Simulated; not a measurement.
in.yaml

```yaml
crystal:
  periodic: [false, false, false]
  atoms:
    - {symbol: C, position_ang: [0.000000, -0.088217, 2.389201]}
    - {symbol: Si, position_ang: [0.000000, 0.111019, 0.628617]}
    - {symbol: P, position_ang: [0.000000, -0.109138, -1.444848]}
    - {symbol: H, position_ang: [0.000000, 1.311548, -1.586020]}
basis:
  gaussian: {orbitals: "6-31G*"}
magnetization: {spin_polarized: true, initial_magnetization: 2}
correlation: {method: bccd, electrons: outside_noble_gas}
```

```sh
$ dft run in.yaml --threads 1 --pin off --events-out ev --progress --plain --max-ram 2393MiB
```

Output:

```
507 factors; integrals over basis functions are off by at most 1.2e-3 eV
mean field evaluation 1: about -18171.9904 eV, gradient 1.0e1 eV
mean field evaluation 2: about -18172.0278 eV, gradient 1.0e1 eV
mean field evaluation 4: about -18173.3876 eV, gradient 2.4e0 eV
mean field evaluation 8: about -18173.4910 eV, gradient 4.8e-1 eV
mean field evaluation 16: about -18173.5341 eV, gradient 9.0e-3 eV
mean field evaluation 32: about -18173.5270 eV, gradient 1.6e-1 eV
mean field evaluation 64: about -18170.6129 eV, gradient 1.2e1 eV
mean field evaluation 96: about -18172.5820 eV, gradient 2.9e-4 eV
mean field evaluation 128: about -18173.5212 eV, gradient 2.8e-1 eV
mean field evaluation 160: about -18173.5294 eV, gradient 3.6e-1 eV
...
mean field -18173.99407823 eV, -667.8819635992 hartree, gradient 4.0e-6 eV, S^2 3.037993; 20 other end points of the search recorded, 0 dependent functions left out
determinant -18173.99407823 eV, -667.8819635992 hartree, with singles and doubles -18181.58481648 eV, -668.1609180848 hartree
determinant -18173.53406698 eV, -667.8650584976 hartree, with singles and doubles -18181.86341754 eV, -668.1711564850 hartree
determinant -18173.51018730 eV, -667.8641809355 hartree, with singles and doubles -18181.86483418 eV, -668.1712085457 hartree
determinant -18172.58196464 eV, -667.8300693821 hartree, with singles and doubles -18180.49987119 eV, -668.1210470810 hartree
determinant -18172.45186510 eV, -667.8252883121 hartree, with singles and doubles -18180.68712597 eV, -668.1279285671 hartree
determinant -18172.15528835 eV, -667.8143893176 hartree, with singles and doubles -18180.75116298 eV, -668.1302818837 hartree
determinant -18171.48715328 eV, -667.7898358066 hartree, with singles and doubles -18178.98222513 eV, -668.0652746167 hartree
determinant -18171.39983734 eV, -667.7866270051 hartree, with singles and doubles -18179.24416450 eV, -668.0749007112 hartree
determinant -18171.36940755 eV, -667.7855087310 hartree, with singles and doubles -18178.65492603 eV, -668.0532465966 hartree
determinant -18171.16717777 eV, -667.7780769234 hartree, with singles and doubles -18179.42141562 eV, -668.0814145696 hartree
determinant -18170.90382174 eV, -667.7683987680 hartree, with singles and doubles -18178.50787735 eV, -668.0478426574 hartree
determinant -18170.59653856 eV, -667.7571063194 hartree, with singles and doubles -18178.90356891 eV, -668.0623840542 hartree
determinant -18173.99407823 eV, -667.8819635992 hartree, with singles and doubles -18181.74635531 eV, -668.1668545273 hartree
determinant -18173.53406698 eV, -667.8650584976 hartree, with singles and doubles -18181.87519341 eV, -668.1715892401 hartree
determinant -18173.51018730 eV, -667.8641809355 hartree, with singles and doubles -18181.87289068 eV, -668.1715046163 hartree
11 core orbitals not correlated: weight in the atoms' cores, before any rotation towards them, 1.000 or more for the frozen orbitals, at most 0.000 for the correlated occupied ones
reference -18173.53406698 eV, -667.8650584976 hartree; 8, 6 occupied and 36, 38 virtual orbitals, 507 factors
second order -7.00459932 eV of doubles, -0.00000000 eV of singles
...
cycle  12  -8.27034664 eV  change    3.6e-5 eV  update   2.2e-4
cycle  13  -8.27035808 eV  change   -1.1e-5 eV  update   2.0e-4
cycle  14  -8.27027355 eV  change    8.5e-5 eV  update   1.6e-4
cycle  15  -8.27026990 eV  change    3.6e-6 eV  update   1.1e-4
cycle  16  -8.27023839 eV  change    3.2e-5 eV  update   8.4e-5
cycle  17  -8.27019455 eV  change    4.4e-5 eV  update   6.5e-5
cycle  18  -8.27019218 eV  change    2.4e-6 eV  update   4.5e-5
cycle  19  -8.27017272 eV  change    1.9e-5 eV  update   3.0e-5
cycle  20  -8.27016538 eV  change    7.3e-6 eV  update   1.9e-5
cycle  21  -8.27016449 eV  change    8.9e-7 eV  update   1.2e-5
WARN: the results are in doubt because among natural orbitals full CI differs from the method by -0.156 eV
Total energy: -18181.80423146 eV, -668.1689814367 hartree
In doubt: among natural orbitals full CI differs from the method by -0.156 eV
```

The singles that turn the determinant into the Brueckner one have T1 = 0.060.

Ran on 1 thread of Arm Neoverse V1, shared host: 26 s wall, 0.18 GiB peak host memory.
